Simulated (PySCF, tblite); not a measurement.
# H₃NO: bond homolysis, part 2 of 3

tblite 0.8.0 and PySCF 2.14.0. Atoms count from 0. Earlier steps stand in the parts before.

### 17 Optimising the geometry with GFN2-xTB

This step treats H₂NO radical, labelled `[NH]O` (the label fixes atoms and charge, not where charge and spin sit).

The job: settings as JSON, then the geometry in Å.

```
{"job": {"kind": "relax", "xc": "GFN2-xTB", "basis": "xTB"}, "charge": 0, "multiplicity": 2}
N      0.436600    -0.258300     0.111300
O     -0.766400     0.496900    -0.149200
H      0.210000    -1.216100    -0.160100
H     -0.931300     0.919200     0.703800
```

Log:

```text
step      E/eV     max force
  0    -213.71831    2.779
  1    -213.85617    0.863
  2    -213.89165    0.873
  3    -213.96380    1.406
  4    -214.09498    2.570
  5    -214.15828    0.798
  6    -214.17157    0.367
  7    -214.17370    0.220
  8    -214.17477    0.144
  9    -214.17582    0.097
 10    -214.17603    0.081
 11    -214.17623    0.020
 12    -214.17624    0.010
```

Relaxation path:

```csv
step,energy from step 0 (eV),largest force (eV/Å)
0,0.0000,2.7794
1,-0.1379,0.8628
2,-0.1733,0.8728
3,-0.2455,1.4059
4,-0.3767,2.5702
5,-0.4400,0.7984
6,-0.4533,0.3673
7,-0.4554,0.2199
8,-0.4565,0.1437
9,-0.4575,0.0970
10,-0.4577,0.0814
11,-0.4579,0.0202
12,-0.4579,0.0105
```

Close pairs (by a distance rule), those that changed most:

```csv
bond,before (Å),after (Å),change (Å)
N0–O1,1.444,1.354,-0.090
O1–H3,0.966,0.972,+0.006
N0–H2,1.021,1.023,+0.002
```

The end geometry stands in the next job.

### 18 Vibrational analysis with GFN2-xTB

The job: settings as JSON, then the geometry in Å.

```
{"job": {"kind": "ir", "xc": "GFN2-xTB", "basis": "xTB"}, "charge": 0, "multiplicity": 2}
N      0.320638    -0.327234     0.266298
O     -0.841072     0.317314     0.003088
H      0.319475    -1.149544    -0.342112
H     -0.850149     1.101116     0.578540
```

Log:

```text
mode    cm-1     km/mol
  1     714.6    239.20
  2    1137.6    146.65
  3    1237.2     15.77
  4    1408.5      7.71
  5    3286.1     10.86
  6    3411.0     30.26
ZPE 66.961  H(298)-E 77.271  G(298)-E 7.697 kJ/mol  S 233.35 J/(mol K)
```

Which atoms move in the most intense modes:

```csv
cm⁻¹,km/mol,atoms
715,239.2,"H3 49 %, H2 44 %"
1138,146.7,"H3 51 %, H2 41 %"
1237,15.8,"N0 53 %, O1 42 %"
1408,7.7,"H2 47 %, H3 34 %, N0 11 %"
3286,10.9,H2 93 %
3411,30.3,H3 94 %
```

### 19 Relaxing the molecule at PBE0-D3(BJ)/def2-SVP

This step treats H₂NO radical, labelled `[NH]O` (the label fixes atoms and charge, not where charge and spin sit).

The job: settings as JSON, then the geometry in Å.

```
{"job": {"xc": "PBE0", "basis": "def2-SVP", "d3": "d3bj", "grid": 1, "kind": "geom"}, "charge": 0, "multiplicity": 2}
N      0.320638    -0.327234     0.266298
O     -0.841072     0.317314     0.003088
H      0.319475    -1.149544    -0.342112
H     -0.850149     1.101116     0.578540
```

Log:

```text
step   0  E = -130.83018516  max force = 0.018023
step   1  E = -130.83046156  max force = 0.011776
step   2  E = -130.83132984  max force = 0.000807
step   3  E = -130.83133268  max force = 0.000145
optimisation converged
```

It took 1.8 s on 1 thread of Arm Neoverse V2, shared host.

Along the way:

```csv
step,energy from step 0 (eV),largest force component (eV/Å)
0,0.0000,0.9268
1,-0.0075,0.6055
2,-0.0311,0.0415
3,-0.0312,0.0075
```

Distances of close pairs at the start and the end, largest changes first:

```csv
bond,before (Å),after (Å),change (Å)
N0–O1,1.354,1.345,-0.010
N0–H2,1.023,1.032,+0.009
O1–H3,0.972,0.967,-0.006
```

The end geometry stands in the next job.

```csv
at the end point,value
point group (found at 0.08 Å tolerance),Cs
"rotational constants (GHz, main isotopes)","300.3, 32.933, 29.678"
dipole moment (D),0.77
⟨S²⟩,0.753
```

### 20 Harmonic vibrations (H2NO radical, [NH]O): PBE0-D3(BJ)/def2-SVP

The job: settings as JSON, then the geometry in Å.

```
{"job": {"xc": "PBE0", "basis": "def2-SVP", "d3": "d3bj", "grid": 2, "kind": "hessian"}, "charge": 0, "multiplicity": 2}
N      0.331434    -0.314088     0.280564
O     -0.830928     0.302039     0.002638
H      0.285491    -1.127252    -0.352663
H     -0.837104     1.080953     0.575275
```

Log:

```text
coarse grid: 3392 points
cycle   1  E = -130.7813349984  dE =  1.025e-01  |g| = 2.889e-01  |ddm| = 1.407e+00
cycle   2  E = -130.7570043837  dE =  2.433e-02  |g| = 3.873e-01  |ddm| = 3.927e-01
cycle   3  E = -130.8101113593  dE = -5.311e-02  |g| = 7.593e-02  |ddm| = 2.689e-01
cycle   4  E = -130.8123527199  dE = -2.241e-03  |g| = 1.435e-02  |ddm| = 6.486e-02
cycle   5  E = -130.8124568402  dE = -1.041e-04  |g| = 5.781e-03  |ddm| = 1.670e-02
cycle   6  E = -130.8124770470  dE = -2.021e-05  |g| = 1.189e-03  |ddm| = 6.381e-03
cycle   7  E = -130.8124786137  dE = -1.567e-06  |g| = 3.654e-04  |ddm| = 2.168e-03
final grid: 32944 points
cycle   8  E = -130.8313274634  dE = -6.097e-06  |g| = 4.122e-03  |ddm| = 7.151e-03
cycle   9  E = -130.8313144719  dE =  1.299e-05  |g| = 7.181e-03  |ddm| = 7.375e-03
cycle  10  E = -130.8313342396  dE = -1.977e-05  |g| = 2.913e-04  |ddm| = 4.586e-03
cycle  11  E = -130.8313342764  dE = -3.679e-08  |g| = 7.293e-05  |ddm| = 3.012e-04
cycle  12  E = -130.8313342798  dE = -3.365e-09  |g| = 1.764e-05  |ddm| = 9.186e-05
cycle  13  E = -130.8313342802  dE = -4.160e-10  |g| = 4.624e-06  |ddm| = 4.376e-05
cycle  14  E = -130.8313342803  dE = -3.243e-11  |g| = 1.361e-06  |ddm| = 1.418e-05
converged SCF energy = -130.8313342803

mode    cm-1
  1     767.9
  2    1210.4
  3    1278.2
  4    1582.2
  5    3410.5
  6    3825.8
ZPE 72.224  H(298)-E 82.455  G(298)-E 12.991 kJ/mol  S 232.98 J/(mol K)
```

Wall time 7.8 s (1 thread of Arm Neoverse V2, shared host).

Zero-point energy 72.22 kJ/mol (xTB gave 66.96).

### 21 Single point (H2NO radical, [NH]O): wB97X-D3(BJ)/def2-TZVP

Geometry: PBE0-D3(BJ)/def2-SVP.

The job: settings as JSON, then the geometry in Å.

```
{"job": {"kind": "sp", "xc": "wB97X", "basis": "def2-TZVP", "d3": "d3bj", "grid": 2}, "charge": 0, "multiplicity": 2}
N      0.331434    -0.314088     0.280564
O     -0.830928     0.302039     0.002638
H      0.285491    -1.127252    -0.352663
H     -0.837104     1.080953     0.575275
```

Log:

```text
coarse grid: 3392 points
cycle   1  E = -131.1287784074  dE =  2.840e-02  |g| = 2.908e-01  |ddm| = 1.036e+00
cycle   2  E = -131.1394217617  dE = -1.064e-02  |g| = 2.589e-01  |ddm| = 2.517e-01
cycle   3  E = -131.1595633588  dE = -2.014e-02  |g| = 6.015e-02  |ddm| = 1.205e-01
cycle   4  E = -131.1608307175  dE = -1.267e-03  |g| = 7.241e-03  |ddm| = 3.009e-02
cycle   5  E = -131.1609020773  dE = -7.136e-05  |g| = 2.970e-03  |ddm| = 1.199e-02
cycle   6  E = -131.1609140521  dE = -1.197e-05  |g| = 1.517e-03  |ddm| = 4.260e-03
cycle   7  E = -131.1609176808  dE = -3.629e-06  |g| = 6.542e-04  |ddm| = 2.376e-03
final grid: 32944 points
cycle   8  E = -131.1590927793  dE = -1.838e-05  |g| = 2.261e-03  |ddm| = 7.052e-03
cycle   9  E = -131.1590928973  dE = -1.179e-07  |g| = 2.446e-03  |ddm| = 1.959e-03
cycle  10  E = -131.1590949055  dE = -2.008e-06  |g| = 3.578e-04  |ddm| = 1.026e-03
cycle  11  E = -131.1590950682  dE = -1.628e-07  |g| = 1.217e-04  |ddm| = 4.883e-04
cycle  12  E = -131.1590951077  dE = -3.951e-08  |g| = 3.595e-05  |ddm| = 3.287e-04
cycle  13  E = -131.1590951100  dE = -2.213e-09  |g| = 1.376e-05  |ddm| = 7.235e-05
converged SCF energy = -131.1590951100
```

It took 1.2 s on 1 thread of Arm Neoverse V2, shared host.

### 22 Bond homolysis: wB97X-D3(BJ)/def2-TZVP

This step combines the energies above: geometries from PBE0-D3(BJ)/def2-SVP, zero-point and thermal terms from PBE0-D3(BJ)/def2-SVP.

The job: settings as JSON, then the geometry in Å.

```
{"job": {"kind": "bd", "cap": 8, "geom": {"xc": "PBE0", "basis": "def2-SVP", "d3": "d3bj", "grid": 1}, "hess": 1, "level": {"xc": "wB97X", "basis": "def2-TZVP", "d3": "d3bj"}}, "charge": 0, "multiplicity": 1}
N      0.420350    -0.252160     0.116593
O     -0.755648     0.488198    -0.126233
H      1.088257     0.072878    -0.585842
H      0.192548    -1.208464    -0.163257
H     -0.928826     0.904532     0.724419
```

Output (the driver's rows laid out field by field):

```text
homolysis bond by bond, wB97X-D3(BJ)/def2-TZVP // PBE0-D3(BJ)/def2-SVP

row 1
  atoms                   0 1
  elements                N O
  length                  1.4107
  fragments               formula H2N, charge 0, multiplicity 2, smiles [NH2], kept yes, pieces 1, point_group C2v, largest_spin N 1.052; formula HO, charge 0, multiplicity 2, smiles [OH], kept yes, pieces 1, point_group Cinfv, largest_spin O 1.026
  electronic              291.09
  zero_kelvin             256.66
  enthalpy                264.4
  free_energy             221.19

row 2
  atoms                   1 4
  elements                O H
  length                  0.9628
  fragments               formula H2NO, charge 0, multiplicity 2, smiles N[O], kept yes, pieces 1, point_group Cs, largest_spin O 0.608; formula H, charge 0, multiplicity 2, smiles [H], kept yes, pieces 1
  electronic              330.06
  zero_kelvin             291.63
  enthalpy                299.06
  free_energy             261.41

row 3
  atoms                   0 2
  elements                N H
  length                  1.0223
  fragments               formula H2NO, charge 0, multiplicity 2, smiles [NH]O, kept yes, pieces 1, point_group Cs, largest_spin N 0.826; formula H, charge 0, multiplicity 2, smiles [H], kept yes, pieces 1
  electronic              369.05
  zero_kelvin             334.21
  enthalpy                339.77
  free_energy             305.88
```

Wall time 38 s (1 thread of Arm Neoverse V2, shared host).

Some single points behind these values are not shown above.

Dissociation energies (kJ/mol, gas phase, 298 K for the thermal columns):

```csv
bond,fragments,electronic,enthalpy,free energy
N0–O1,[NH2] + [OH],291.1,264.4,221.2
O1–H4,N[O] + [H],330.1,299.1,261.4
N0–H2,[NH]O + [H],369.1,339.8,305.9
```

### 23 Single point (H₃NO): wavefunction

Geometry: PBE0-D3(BJ)/def2-SVP.

The job: settings as JSON, then the geometry in Å.

```
{"job": {"kind": "sp", "xc": "CCSD(T)", "basis": "jun-cc-pV(T+d)Z", "grid": 2}, "charge": 0, "multiplicity": 1}
N      0.420350    -0.252160     0.116593
O     -0.755648     0.488198    -0.126233
H      1.088257     0.072878    -0.585842
H      0.192548    -1.208464    -0.163257
H     -0.928826     0.904532     0.724419
```

Level: wavefunction single point, frozen core, gas phase.

Log:

```text
final grid: 38320 points
cycle   1  E = -131.0063351885  dE =  1.200e-02  |g| = 4.369e-01  |ddm| = 1.344e+00
cycle   2  E = -131.0352700485  dE = -2.893e-02  |g| = 2.393e-01  |ddm| = 3.124e-01
cycle   3  E = -131.0443203379  dE = -9.050e-03  |g| = 4.687e-02  |ddm| = 1.146e-01
cycle   4  E = -131.0448682212  dE = -5.479e-04  |g| = 9.651e-03  |ddm| = 3.347e-02
cycle   5  E = -131.0449266830  dE = -5.846e-05  |g| = 3.147e-03  |ddm| = 1.492e-02
cycle   6  E = -131.0449332127  dE = -6.530e-06  |g| = 1.297e-03  |ddm| = 4.877e-03
cycle   7  E = -131.0449343344  dE = -1.122e-06  |g| = 3.356e-04  |ddm| = 2.359e-03
cycle   8  E = -131.0449344191  dE = -8.467e-08  |g| = 8.290e-05  |ddm| = 6.180e-04
cycle   9  E = -131.0449344249  dE = -5.744e-09  |g| = 2.732e-05  |ddm| = 1.542e-04
converged SCF energy = -131.0449344249
E(HF, exact integrals) = -131.0449656954
E(MP2) = -131.5154910950
E(CCSD) = -131.5277190536
E(CCSD(T)) = -131.5454220642
T1 diagnostic = 0.0106
```

It took 45 s on 1 thread of Arm Neoverse V2, shared host; peak memory 1.8 GiB.

### 24 Single point (NH₂ radical): wavefunction

Geometry: PBE0-D3(BJ)/def2-SVP.

The job: settings as JSON, then the geometry in Å.

```
{"job": {"kind": "sp", "xc": "CCSD(T)", "basis": "jun-cc-pV(T+d)Z", "grid": 2}, "charge": 0, "multiplicity": 2}
N      0.426006    -0.239901     0.129773
H      1.072239     0.070023    -0.615573
H      0.218361    -1.207581    -0.169752
```

With the program's defaults for keys left out, this is: wavefunction single point, frozen core, gas phase.

Log:

```text
final grid: 21736 points
cycle   1  E = -55.5669400779  dE = -3.275e-01  |g| = 1.850e-01  |ddm| = 6.572e-01
cycle   2  E = -55.5848553261  dE = -1.792e-02  |g| = 5.669e-02  |ddm| = 1.051e-01
cycle   3  E = -55.5865330824  dE = -1.678e-03  |g| = 2.138e-02  |ddm| = 3.766e-02
cycle   4  E = -55.5869722092  dE = -4.391e-04  |g| = 9.505e-03  |ddm| = 2.031e-02
cycle   5  E = -55.5870891469  dE = -1.169e-04  |g| = 4.289e-03  |ddm| = 1.174e-02
cycle   6  E = -55.5871251567  dE = -3.601e-05  |g| = 1.519e-03  |ddm| = 7.951e-03
cycle   7  E = -55.5871308108  dE = -5.654e-06  |g| = 5.188e-04  |ddm| = 3.179e-03
cycle   8  E = -55.5871314994  dE = -6.886e-07  |g| = 1.099e-04  |ddm| = 1.463e-03
cycle   9  E = -55.5871315204  dE = -2.098e-08  |g| = 2.710e-05  |ddm| = 2.095e-04
cycle  10  E = -55.5871315216  dE = -1.220e-09  |g| = 5.686e-06  |ddm| = 4.537e-05
converged SCF energy = -55.5871315216
E(HF, exact integrals) = -55.5871322400
E(MP2) = -55.7739970404
E(CCSD) = -55.7912686411
E(CCSD(T)) = -55.7973335371
T1 diagnostic = 0.0144
```

Wall time 8.1 s (1 thread of Arm Neoverse V2, shared host); peak memory 1.2 GiB.

### 25 Single point (HO radical): wavefunction

Geometry: PBE0-D3(BJ)/def2-SVP.

The job: settings as JSON, then the geometry in Å.

```
{"job": {"kind": "sp", "xc": "CCSD(T)", "basis": "jun-cc-pV(T+d)Z", "grid": 2}, "charge": 0, "multiplicity": 2}
O     -0.736488     0.479084    -0.139377
H     -0.942474     0.916179     0.709222
```

Method: wavefunction single point, frozen core, gas phase.

Log:

```text
final grid: 16584 points
cycle   1  E = -75.4035738218  dE = -3.562e-01  |g| = 1.968e-01  |ddm| = 5.781e-01
cycle   2  E = -75.4196340774  dE = -1.606e-02  |g| = 4.600e-02  |ddm| = 1.219e-01
cycle   3  E = -75.4207869528  dE = -1.153e-03  |g| = 1.772e-02  |ddm| = 2.731e-02
cycle   4  E = -75.4210424080  dE = -2.555e-04  |g| = 7.833e-03  |ddm| = 1.620e-02
cycle   5  E = -75.4210966640  dE = -5.426e-05  |g| = 3.864e-03  |ddm| = 6.347e-03
cycle   6  E = -75.4211201523  dE = -2.349e-05  |g| = 1.401e-03  |ddm| = 5.889e-03
cycle   7  E = -75.4211241864  dE = -4.034e-06  |g| = 4.811e-04  |ddm| = 2.593e-03
cycle   8  E = -75.4211246854  dE = -4.990e-07  |g| = 1.066e-04  |ddm| = 1.155e-03
cycle   9  E = -75.4211247031  dE = -1.772e-08  |g| = 3.193e-05  |ddm| = 1.938e-04
cycle  10  E = -75.4211247047  dE = -1.598e-09  |g| = 5.490e-06  |ddm| = 5.225e-05
converged SCF energy = -75.4211247047
E(HF, exact integrals) = -75.4211283279
E(MP2) = -75.6235273336
E(CCSD) = -75.6369983835
E(CCSD(T)) = -75.6426643343
T1 diagnostic = 0.0140
```

Run time: 3.1 s. Hardware: 1 thread of Arm Neoverse V2, shared host; peak memory 0.7 GiB.

### 26 Single point (H₂NO radical, N[O]): wavefunction

Geometry: PBE0-D3(BJ)/def2-SVP.

The job: settings as JSON, then the geometry in Å.

```
{"job": {"kind": "sp", "xc": "CCSD(T)", "basis": "jun-cc-pV(T+d)Z", "grid": 2}, "charge": 0, "multiplicity": 2}
N      0.247286    -0.245722    -0.263373
O     -0.437524     0.476192     0.505521
H      1.069645     0.134561    -0.737940
H      0.086284    -1.254703    -0.308708
```

Method: wavefunction single point, frozen core, gas phase.

Log:

```text
final grid: 32944 points
cycle   1  E = -130.3300102436  dE =  1.953e-01  |g| = 4.942e-01  |ddm| = 9.354e-01
cycle   2  E = -130.3860120319  dE = -5.600e-02  |g| = 4.141e-01  |ddm| = 3.727e-01
cycle   3  E = -130.4414475783  dE = -5.544e-02  |g| = 5.274e-02  |ddm| = 1.601e-01
cycle   4  E = -130.4451566645  dE = -3.709e-03  |g| = 3.232e-02  |ddm| = 5.280e-02
cycle   5  E = -130.4470790876  dE = -1.922e-03  |g| = 2.267e-02  |ddm| = 3.674e-02
cycle   6  E = -130.4486440356  dE = -1.565e-03  |g| = 1.547e-02  |ddm| = 3.961e-02
cycle   7  E = -130.4495868316  dE = -9.428e-04  |g| = 7.097e-03  |ddm| = 4.140e-02
cycle   8  E = -130.4497976551  dE = -2.108e-04  |g| = 2.554e-03  |ddm| = 2.324e-02
cycle   9  E = -130.4498171727  dE = -1.952e-05  |g| = 9.266e-04  |ddm| = 6.947e-03
cycle  10  E = -130.4498189559  dE = -1.783e-06  |g| = 2.820e-04  |ddm| = 2.008e-03
cycle  11  E = -130.4498190871  dE = -1.312e-07  |g| = 8.615e-05  |ddm| = 5.426e-04
cycle  12  E = -130.4498190978  dE = -1.073e-08  |g| = 2.843e-05  |ddm| = 1.730e-04
cycle  13  E = -130.4498190989  dE = -1.148e-09  |g| = 1.443e-05  |ddm| = 5.907e-05
converged SCF energy = -130.4498190989
E(HF, exact integrals) = -130.4498648627
E(MP2) = -130.8792471626
E(CCSD) = -130.8948159733
E(CCSD(T)) = -130.9117382810
T1 diagnostic = 0.0331
```

Run time: 2.2 min. Hardware: 1 thread of Arm Neoverse V2, shared host; peak memory 5.5 GiB.

### 27 Single point (H radical): wavefunction

Geometry: atom.

The job: settings as JSON, then the geometry in Å.

```
{"job": {"kind": "sp", "xc": "CCSD(T)", "basis": "jun-cc-pV(T+d)Z", "grid": 2}, "charge": 0, "multiplicity": 2}
H      0.000000     0.000000     0.000000
```

Level: wavefunction single point, frozen core, gas phase.

Log:

```text
final grid: 5376 points
cycle   1  E = -0.4905850801  dE = -1.680e-01  |g| = 7.208e-02  |ddm| = 4.055e-01
cycle   2  E = -0.4984181787  dE = -7.833e-03  |g| = 2.800e-02  |ddm| = 1.456e-01
cycle   3  E = -0.4998097698  dE = -1.392e-03  |g| = 1.956e-04  |ddm| = 9.042e-02
cycle   4  E = -0.4998098110  dE = -4.117e-08  |g| = 2.474e-05  |ddm| = 4.152e-04
cycle   5  E = -0.4998098113  dE = -2.917e-10  |g| = 2.774e-08  |ddm| = 3.979e-05
converged SCF energy = -0.4998098113
E(HF, exact integrals) = -0.4998098113
```

Run time: 0.02 s. Hardware: 1 thread of Arm Neoverse V2, shared host.

### 28 Single point (H2NO radical, [NH]O): wavefunction

Geometry: PBE0-D3(BJ)/def2-SVP.

The job: settings as JSON, then the geometry in Å.

```
{"job": {"kind": "sp", "xc": "CCSD(T)", "basis": "jun-cc-pV(T+d)Z", "grid": 2}, "charge": 0, "multiplicity": 2}
N      0.331434    -0.314088     0.280564
O     -0.830928     0.302039     0.002638
H      0.285491    -1.127252    -0.352663
H     -0.837104     1.080953     0.575275
```

With the program's defaults for keys left out, this is: wavefunction single point, frozen core, gas phase.

Log:

```text
final grid: 32944 points
cycle   1  E = -130.3956836908  dE = -2.120e-02  |g| = 2.986e-01  |ddm| = 9.896e-01
cycle   2  E = -130.4310825206  dE = -3.540e-02  |g| = 1.318e-01  |ddm| = 2.238e-01
cycle   3  E = -130.4384735605  dE = -7.391e-03  |g| = 5.333e-02  |ddm| = 7.858e-02
cycle   4  E = -130.4405029887  dE = -2.029e-03  |g| = 2.015e-02  |ddm| = 4.328e-02
cycle   5  E = -130.4411581026  dE = -6.551e-04  |g| = 1.100e-02  |ddm| = 2.607e-02
cycle   6  E = -130.4413888823  dE = -2.308e-04  |g| = 5.597e-03  |ddm| = 1.608e-02
cycle   7  E = -130.4414671653  dE = -7.828e-05  |g| = 2.269e-03  |ddm| = 1.136e-02
cycle   8  E = -130.4414793341  dE = -1.217e-05  |g| = 7.928e-04  |ddm| = 5.154e-03
cycle   9  E = -130.4414805985  dE = -1.264e-06  |g| = 3.419e-04  |ddm| = 1.696e-03
cycle  10  E = -130.4414808352  dE = -2.367e-07  |g| = 1.534e-04  |ddm| = 7.251e-04
cycle  11  E = -130.4414808888  dE = -5.361e-08  |g| = 5.283e-05  |ddm| = 4.083e-04
cycle  12  E = -130.4414808949  dE = -6.116e-09  |g| = 1.935e-05  |ddm| = 1.382e-04
converged SCF energy = -130.4414808949
E(HF, exact integrals) = -130.4415194236
E(MP2) = -130.8685689543
E(CCSD) = -130.8847550310
E(CCSD(T)) = -130.9016697980
T1 diagnostic = 0.0321
```

Run time: 2.2 min. Hardware: 1 thread of Arm Neoverse V2, shared host; peak memory 5.5 GiB.

### 29 Bond homolysis: CCSD(T)/jun-cc-pV(T+d)Z

This step combines the energies above: geometries from PBE0-D3(BJ)/def2-SVP, zero-point and thermal terms from PBE0-D3(BJ)/def2-SVP.

The job: settings as JSON, then the geometry in Å.

```
{"job": {"kind": "bd", "cap": 8, "geom": {"xc": "PBE0", "basis": "def2-SVP", "d3": "d3bj", "grid": 1}, "hess": 1, "level": {"xc": "CCSD(T)", "basis": "jun-cc-pV(T+d)Z"}}, "charge": 0, "multiplicity": 1}
N      0.420350    -0.252160     0.116593
O     -0.755648     0.488198    -0.126233
H      1.088257     0.072878    -0.585842
H      0.192548    -1.208464    -0.163257
H     -0.928826     0.904532     0.724419
```

Output (the driver's rows laid out field by field):

```text
homolysis bond by bond, CCSD(T)/jun-cc-pV(T+d)Z // PBE0-D3(BJ)/def2-SVP

row 1
  atoms                   0 1
  elements                N O
  length                  1.4107
  fragments               formula H2N, charge 0, multiplicity 2, smiles [NH2], kept yes, pieces 1, point_group C2v, largest_spin N 1.093; formula HO, charge 0, multiplicity 2, smiles [OH], kept yes, pieces 1, point_group Cinfv, largest_spin O 1.044
  electronic              276.79
  zero_kelvin             242.36
  enthalpy                250.1
  free_energy             206.89

row 2
  atoms                   1 4
  elements                O H
  length                  0.9628
  fragments               formula H2NO, charge 0, multiplicity 2, smiles N[O], kept yes, pieces 1, point_group Cs, largest_spin O 0.713; formula H, charge 0, multiplicity 2, smiles [H], kept yes, pieces 1
  electronic              351.49
  zero_kelvin             313.06
  enthalpy                320.49
  free_energy             282.84

row 3
  atoms                   0 2
  elements                N H
  length                  1.0223
  fragments               formula H2NO, charge 0, multiplicity 2, smiles [NH]O, kept yes, pieces 1, point_group Cs, largest_spin N 0.957; formula H, charge 0, multiplicity 2, smiles [H], kept yes, pieces 1
  electronic              377.92
  zero_kelvin             343.08
  enthalpy                348.63
  free_energy             314.75
```

Run time: 5.4 min. Hardware: 1 thread of Arm Neoverse V2, shared host; peak memory 5.5 GiB.

Dissociation energies (kJ/mol, gas phase, 298 K for the thermal columns):

```csv
bond,fragments,electronic,enthalpy,free energy
N0–O1,[NH2] + [OH],276.8,250.1,206.9
O1–H4,N[O] + [H],351.5,320.5,282.8
N0–H2,[NH]O + [H],377.9,348.6,314.8
```

### 30 Single point (H₃NO): wavefunction

Geometry: PBE0-D3(BJ)/def2-SVP.

The job: settings as JSON, then the geometry in Å.

```
{"job": {"kind": "sp", "xc": "MP2", "basis": "jun-cc-pV(T+d)Z", "grid": 2}, "charge": 0, "multiplicity": 1}
N      0.420350    -0.252160     0.116593
O     -0.755648     0.488198    -0.126233
H      1.088257     0.072878    -0.585842
H      0.192548    -1.208464    -0.163257
H     -0.928826     0.904532     0.724419
```

Method: wavefunction single point, frozen core, gas phase.

Log:

```text
final grid: 38320 points
cycle   1  E = -131.0063351885  dE =  1.200e-02  |g| = 4.369e-01  |ddm| = 1.344e+00
cycle   2  E = -131.0352700485  dE = -2.893e-02  |g| = 2.393e-01  |ddm| = 3.124e-01
cycle   3  E = -131.0443203379  dE = -9.050e-03  |g| = 4.687e-02  |ddm| = 1.146e-01
cycle   4  E = -131.0448682212  dE = -5.479e-04  |g| = 9.651e-03  |ddm| = 3.347e-02
cycle   5  E = -131.0449266830  dE = -5.846e-05  |g| = 3.147e-03  |ddm| = 1.492e-02
cycle   6  E = -131.0449332127  dE = -6.530e-06  |g| = 1.297e-03  |ddm| = 4.877e-03
cycle   7  E = -131.0449343344  dE = -1.122e-06  |g| = 3.356e-04  |ddm| = 2.359e-03
cycle   8  E = -131.0449344191  dE = -8.467e-08  |g| = 8.290e-05  |ddm| = 6.180e-04
cycle   9  E = -131.0449344249  dE = -5.744e-09  |g| = 2.732e-05  |ddm| = 1.542e-04
converged SCF energy = -131.0449344249
E(HF, exact integrals) = -131.0449656954
E(MP2) = -131.5154911989
```

Run time: 2.1 s. Hardware: 1 thread of Arm Neoverse V2, shared host; peak memory 0.73 GiB.

[end of part 2 of 3]
